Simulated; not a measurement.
We consider pyrite SiP2, described by PBE-D3(BJ) (plane waves, PAW).

Run with plane-wave cutoff 520 eV, scalar-relativistic PAW data made under PBE.

Computed at the level's own relaxed cell.

Problem. What does this level give for the equilibrium lattice constant a?

Solution. 
equilibrium lattice constant a: 5.668 Å

Computed values are for the static lattice.

Cost on a shared machine: about 2.9 core-minutes (a rough figure).

The program is a first-principles code.
